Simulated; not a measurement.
Basis-set extrapolation for `COCOC=O` (PBE0-D4/def2-TZVP geometry, frozen core). Multiplicity 1, RHF reference.

```tsv
	def2-TZVPP	def2-QZVPP
HF	-341.818860	-341.834623
MP2 correlation	-1.196276	-1.284900
CCSD(T) correlation	-1.272510	not run
```

Energies in hartree. Use E(X) = E(∞) + A·exp(−7.88·√X) for Hartree–Fock and E(X) = E(∞) + B·X^(−2.97) for correlation, with X = 3 and 4, and add CCSD(T) minus MP2 of the smaller set to the MP2 limit.

Task: What is the CCSD(T) energy at the basis-set limit?

Result: HF limit: -341.834623 + (-0.015763) × 0.13774 = -341.83679. MP2 limit: -1.284900 + (-0.088624) × 0.74074 = -1.35055. Higher-order term: -1.272510 − (-1.196276) = -0.07623. Total: -343.26357 hartree, 108.1 kcal/mol below CCSD(T)/def2-TZVPP.

Wall-clock times of runs on this molecule (12 atoms): PBE0-D4/def2-TZVPP single point, 3.5 s; CCSD(T)/def2-TZVPP single point, 4.1 min. They ran on 4 threads (processor not recorded). The program was a development build.
